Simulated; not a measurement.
# Telling isomers of C4H3P apart by their spectra

These gas-phase data were calculated for one isomer of C4H3P at B3LYP-D3(BJ)/def2-SVP (harmonic, unscaled wavenumbers; equilibrium rotational constants with average atomic masses):

| Property | Result |
| --- | --- |
| rotational constants | 157.8, 1.296, 1.296 GHz |
| all wavenumbers above 1500 cm⁻¹ | 3096, 3096, 3016, 2285, 1651 |

Candidates:

(1) `C=C=C=C=P`, a singlet
(2) `C=C=CC#P`, a singlet
(3) `CC#CC#P`, a singlet

Problem. Which candidate do the data belong to?

Solution. Candidate (3). The band at 2285 cm⁻¹ lies where the C≡C stretch is expected; (2) has no mode between 2050 and 2400 cm⁻¹. 3 modes lie between 2750 and 3290 cm⁻¹, one for each C–H bond, while (1) has 2.

The same quantities for all candidates:

```tsv
	rotational constants (GHz)	wavenumbers above 1500 cm⁻¹	E above the lowest, B3LYP-D3(BJ)/def2-SVP (kcal/mol)
(1)	132.5, 1.327, 1.326	3198, 3112, 2306, 2171, 1833	20.9
(2)	21.29, 1.647, 1.545	3194, 3111, 3100, 2040, 1644	8.2
(3)	157.8, 1.296, 1.296	3096, 3096, 3016, 2285, 1651	0.0
```

Harmonic stretches to hydrogen usually lie a few per cent above observed fundamentals. Each candidate is one conformer. Programs: an electronic-structure code.

Timing: 6 timed runs behind this (inputs of 8 atoms) needed 27 s to 4.1 min of wall time each (median 2.6 min), on one thread of Intel Xeon at 2.5 GHz (Skylake/Cascade Lake). Launch command: `dft run input.yaml --threads 1 --pin off --max-ram 2610MiB --events-out events.jsonl --progress --plain --runs-dir runs`. The hosts were shared with other jobs. The program was a development build.
